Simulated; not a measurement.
Run this with the DFT code, driven from Python and show what comes out.

The script, `c4h8o_energy.py`:
```python
import dft as az
from ase import Atoms
import numpy as np


def main() -> None:
    atoms = Atoms(["C", "C", "C", "O", "C", "H", "H", "H", "H", "H", "H", "H", "H"], positions=[
        (2.3457, 0.1644, -0.3572),
        (1.0972, -0.538, 0.0689),
        (-0.0893, 0.0587, -0.0113),
        (-1.237, -0.6212, 0.3935),
        (-2.5204, -0.0167, 0.3224),
        (2.4902, 1.083, 0.25),
        (2.2794, 0.4378, -1.4315),
        (3.22, -0.5037, -0.2104),
        (1.1641, -1.5503, 0.4489),
        (-0.1652, 1.0722, -0.3907),
        (-3.2824, -0.7328, 0.6927),
        (-2.5456, 0.8963, 0.9543),
        (-2.7567, 0.2502, -0.7296),
    ])
    system = az.Crystal.molecule_from_ase(atoms)

    job = system.calculation()
    job = job.basis(gaussian="cc-pVDZ")
    job = job.functional("B3LYP", dispersion="d4")
    job = job.accuracy("high")
    job = job.forces()
    print(job.to_yaml())
    trace = []
    res = job.session().plan().execute(on_event=trace.append)
    rep = res.report
    for event in trace:
        if event["event"] == "mean_field_evaluation" and event["data"]["evaluation"] <= 25:
            print("pass {evaluation:3d}  E = {energy_ev:.6f} eV  gradient {gradient_ev:.1e}".format(**event["data"]))

    for key in ("converged", "free_energy_ev", "reference_energy_ev", "n_frozen", "n_occupied", "n_virtual"):
        print(f"{key:22s} {rep[key]}")

    symbols = [site.symbol for site in system.cartesian_sites]
    print("forces (eV/A)")
    for symbol, f in zip(symbols, rep["forces_ev_ang"]):
        print(f"  {symbol:2s} {f[0]:9.4f} {f[1]:9.4f} {f[2]:9.4f}")

    charges = rep["charge_distribution"]
    dipole = np.array(charges["dipole_moment_e_ang"]) * 4.803205
    print("dipole (D): {:.3f} {:.3f} {:.3f}, length {:.3f}".format(*dipole, np.linalg.norm(dipole)))
    print("atom  Mulliken   Lowdin")
    for symbol, m, l in zip(symbols, charges["mulliken_charges_e"], charges["lowdin_charges_e"]):
        print(f"{symbol:4s} {m:9.3f} {l:8.3f}")


if __name__ == "__main__":
    main()
```

`python c4h8o_energy.py` gives:
```text
crystal:
  periodic: [false, false, false]
  atoms:
    - { symbol: C, position_ang: [2.3457, 0.1644, -0.3572] }
    - { symbol: C, position_ang: [1.0972, -0.538, 0.0689] }
    - { symbol: C, position_ang: [-0.0893, 0.0587, -0.0113] }
    - { symbol: O, position_ang: [-1.237, -0.6212, 0.3935] }
    - { symbol: C, position_ang: [-2.5204, -0.0167, 0.3224] }
    - { symbol: H, position_ang: [2.4902, 1.083, 0.25] }
    - { symbol: H, position_ang: [2.2794, 0.4378, -1.4315] }
    - { symbol: H, position_ang: [3.22, -0.5037, -0.2104] }
    - { symbol: H, position_ang: [1.1641, -1.5503, 0.4489] }
    - { symbol: H, position_ang: [-0.1652, 1.0722, -0.3907] }
    - { symbol: H, position_ang: [-3.2824, -0.7328, 0.6927] }
    - { symbol: H, position_ang: [-2.5456, 0.8963, 0.9543] }
    - { symbol: H, position_ang: [-2.7567, 0.2502, -0.7296] }
accuracy: high
basis:
  gaussian:
    orbitals: cc-pVDZ
hamiltonian:
  xc: b3lyp
  dispersion: d4
output:
  forces: true

pass   1  E = -6316.872182 eV  gradient 5.5e+01
pass   2  E = -6314.269636 eV  gradient 6.3e+01
pass   3  E = -6324.214195 eV  gradient 1.0e+01
pass   4  E = -6324.432377 eV  gradient 3.8e+00
pass   5  E = -6324.464481 eV  gradient 1.3e+00
pass   6  E = -6324.464504 eV  gradient 1.3e+00
pass   7  E = -6324.720011 eV  gradient 1.4e+00
pass   8  E = -6324.723909 eV  gradient 3.1e-01
pass   9  E = -6324.724051 eV  gradient 1.2e-01
pass  10  E = -6324.724076 eV  gradient 3.3e-02
pass  11  E = -6324.724083 eV  gradient 3.3e-02
pass  12  E = -6324.724085 eV  gradient 3.7e-03
pass  13  E = -6324.724085 eV  gradient 1.1e-03
pass  14  E = -6324.724085 eV  gradient 3.5e-04
pass  15  E = -6324.724085 eV  gradient 3.5e-04
pass  16  E = -6324.724085 eV  gradient 4.9e-05
pass  17  E = -6324.724085 eV  gradient 8.2e-06
pass  18  E = -6324.724085 eV  gradient 8.3e-06
pass  19  E = -6324.724085 eV  gradient 4.3e-06
pass  20  E = -6324.724085 eV  gradient 9.5e-07
pass  21  E = -6324.724085 eV  gradient 2.5e-07
pass  22  E = -6324.724085 eV  gradient 3.5e-08
pass  23  E = -6324.724085 eV  gradient 4.4e-08
converged              True
free_energy_ev         -6325.04223380486
reference_energy_ev    -6324.724133832818
n_frozen               0
n_occupied             [20, 20]
n_virtual              [90, 90]
forces (eV/A)
  C     0.3593   -0.0041   -0.0413
  C    -0.0828    0.0838   -0.0222
  C    -1.2636   -0.9401    0.5191
  O     0.5112   -0.1437   -0.0090
  C     0.5479    0.5287   -0.2747
  H     0.2226   -0.1410   -0.2847
  H     0.2894    0.0643    0.2482
  H    -0.1383    0.3725   -0.1258
  H    -0.0975   -0.3399    0.1427
  H    -0.4597    0.4406   -0.1114
  H     0.4445    0.0754   -0.0847
  H    -0.1866   -0.0580   -0.1370
  H    -0.1464    0.0615    0.1806
dipole (D): -0.722 1.091 -0.328, length 1.349
atom  Mulliken   Lowdin
C        0.005    0.007
C       -0.113   -0.112
C        0.158   -0.122
O       -0.292    0.210
C        0.121   -0.020
H        0.035    0.017
H        0.035    0.017
H        0.024    0.017
H       -0.021    0.012
H       -0.028   -0.002
H        0.039    0.002
H        0.018   -0.012
H        0.018   -0.012
```

Reading the output:
- The settings weren't tested for convergence.
- The geometry is a force-field or estimated start, not a minimum of this method, and the basis set is short of its limit.
- The Löwdin charges here are taken after orthogonalising the functions within each atom; they differ from plain Löwdin charges, and their signs can be unphysical.
- Total less reference energy is the dispersion correction.
- b3lyp holds the VWN-RPA fit, as in Gaussian; the form of ORCA and Turbomole is b3lyp5.
- Early passes use coarser integrals and grids, so their energies can't be compared with the last.
- Timing: 17 s on 1 thread of Arm Neoverse V1 (shared host), peak memory 0.49 GiB.

(Lines on the test bed's own set-up are left out of the output.)
